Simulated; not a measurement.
Chalcopyrite CdGeAs2 was calculated with PBE-D3(BJ) (PAW).

Settings: plane-wave cutoff 520 eV, 8×8×8 k mesh, Fermi–Dirac smearing 0.01 eV, scalar-relativistic PAW data made under PBE.

Response to compression and expansion:

Shape and atoms are relaxed at each volume.

```csv
V (Å³/atom),P (GPa),direct gap at Γ (eV),c (Å),a (Å)
24.197,2.64,0.090,11.123,5.900
24.701,1.24,0.196,11.215,5.936
25.205,-0.01,0.231,11.305,5.973
25.709,-1.12,0.221,11.392,6.009
26.213,-2.11,0.212,11.476,6.045
```

The fundamental gap (0.10 eV at the equilibrium volume, with added k points) lies elsewhere than Γ–Γ.

The gap at Γ shrinks on compression because PBE puts the s-like conduction state too low, below a p-like valence state (inverted band order). The real crystal is a direct-gap semiconductor with the normal order, so this trend of the gap doesn't carry over to it.

Spin–orbit coupling is not included.
